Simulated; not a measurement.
Input for the program: R-CCSD(T)/aug-cc-pVDZ on C2H4 (SMILES C=C).

Input:
```yaml
crystal:
  periodic: [false, false, false]
  atoms:
    - {symbol: C, position_ang: [-0.58150730, -0.24367681, -0.01598849]}
    - {symbol: C, position_ang: [0.61768397, 0.32000242, 0.07119156]}
    - {symbol: H, position_ang: [-0.80659325, -1.16662531, 0.50484006]}
    - {symbol: H, position_ang: [-1.37330316, 0.19039615, -0.61470625]}
    - {symbol: H, position_ang: [0.85552135, 1.23807526, -0.45262081]}
    - {symbol: H, position_ang: [1.40550771, -0.12684313, 0.66566728]}
basis:
  gaussian:
    orbitals: aug-cc-pVDZ
magnetization: {spin_polarized: false}
correlation: {method: ccsd_t, electrons: outside_noble_gas}
scf: {lower_state_search: off}
```

It printed:

```
WARN dft: RAYON_NUM_THREADS=2 ignored (pool sized by the plan → 2); use --threads N
Functional definition: HF
these checks for a lower state are left out or cut short: stability, starts, cluster_reference, orbital_swaps, neighbouring_geometries, increment
integrals: 0.07 GiB planned
812 factors; integrals over basis functions are off by at most 4.6e-4 eV
mean field: 0.13 GiB planned
mean field evaluation 1: about -2121.8858 eV, gradient 2.5e1 eV
mean field evaluation 2: about -2121.8859 eV, gradient 2.5e1 eV
mean field evaluation 4: about -2123.6625 eV, gradient 1.9e0 eV
mean field evaluation 8: about -2123.6763 eV, gradient 8.6e-5 eV
mean field -2123.67632589 eV, -78.0436654969 hartree, gradient 1.6e-6 eV, S^2 0.000000; 0 other end points of the search recorded, 0 dependent functions left out
2 core orbitals not correlated
reference -2123.67632589 eV, -78.0436654969 hartree; 6, 6 occupied and 74, 74 virtual orbitals, 812 factors
second order -7.74079820 eV of doubles, -0.00000000 eV of singles
coupled cluster: 0.23 GiB planned
cycle   1  -8.24467353 eV  change   -5.0e-1 eV  update   6.1e-2
cycle   2  -8.49692186 eV  change   -2.5e-1 eV  update   2.2e-2
cycle   3  -8.53302467 eV  change   -3.6e-2 eV  update   8.0e-3
cycle   4  -8.53391245 eV  change   -8.9e-4 eV  update   2.5e-3
cycle   5  -8.53402131 eV  change   -1.1e-4 eV  update   5.5e-4
cycle   6  -8.53402307 eV  change   -1.8e-6 eV  update   1.5e-4
cycle   7  -8.53404298 eV  change   -2.0e-5 eV  update   3.0e-5
cycle   8  -8.53404972 eV  change   -6.7e-6 eV  update   8.6e-6
perturbative correction -0.30137876 eV, -0.0110754651 hartree
Total energy: -2132.51175437 eV, -78.3683615048 hartree
Checks for a lower state left out: stability, starts, cluster_reference, orbital_swaps, neighbouring_geometries, increment
```

Self-consistency was reached.

Cost: about 1.8 core-seconds (a rough figure).
